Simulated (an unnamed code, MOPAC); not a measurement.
Species: pyridine, C$_{5}$H$_{5}$N, net charge 0, singlet state. SMILES: c1ccncc1
Geometry: optimised at B3LYP-D3(BJ)/def2-TZVP (unnamed code).

Unscaled harmonic wavenumbers (cm⁻¹) in rising order, each level at its own minimum reached from this structure; the order of modes can differ between levels, and a negative number is imaginary. B3LYP-D3(BJ)/def2-TZVP (unnamed code): 384, 421, 617, 671, 719, 768, 897, 959, 1006, 1014, 1014, 1052, 1080, 1097, 1173, 1244, 1286, 1390, 1477, 1518, 1622, 1627, 3152, 3154, 3177, 3192, 3200.

PM3 (MOPAC): 345, 377, 627, 631, 644, 747, 858, 913, 971, 987, 1014, 1042, 1074, 1122, 1139, 1168, 1206, 1233, 1486, 1551, 1752, 1768, 3034, 3037, 3063, 3076, 3085. Zero-point energy 54.3 against 55.6 kcal/mol; where all levels lie over 400 cm⁻¹, the wavenumbers are on average 0.977 times those of B3LYP-D3(BJ)/def2-TZVP.

PM6 (MOPAC): 327, 375, 601, 610, 629, 776, 899, 938, 947, 979, 991, 1021, 1120, 1133, 1184, 1212, 1212, 1279, 1445, 1486, 1615, 1627, 2732, 2733, 2747, 2760, 2768. Zero-point energy 51.7 against 55.6 kcal/mol; where all levels lie over 400 cm⁻¹, the wavenumbers are on average 0.952 times those of B3LYP-D3(BJ)/def2-TZVP.

PM7 (MOPAC): 327, 377, 618, 626, 641, 789, 916, 963, 974, 1017, 1046, 1132, 1171, 1185, 1229, 1268, 1288, 1346, 1504, 1550, 1674, 1696, 2735, 2735, 2752, 2765, 2772. Zero-point energy 53.0 against 55.6 kcal/mol; where all levels lie over 400 cm⁻¹, the wavenumbers are on average 0.984 times those of B3LYP-D3(BJ)/def2-TZVP.

HF/3-21G (unnamed code): 457, 486, 689, 749, 822, 875, 1038, 1082, 1118, 1137, 1158, 1189, 1191, 1199, 1212, 1327, 1354, 1528, 1607, 1654, 1741, 1748, 3363, 3369, 3377, 3392, 3402. Zero-point energy 60.4 against 55.6 kcal/mol; where all levels lie over 400 cm⁻¹, the wavenumbers are on average 1.096 times those of B3LYP-D3(BJ)/def2-TZVP.
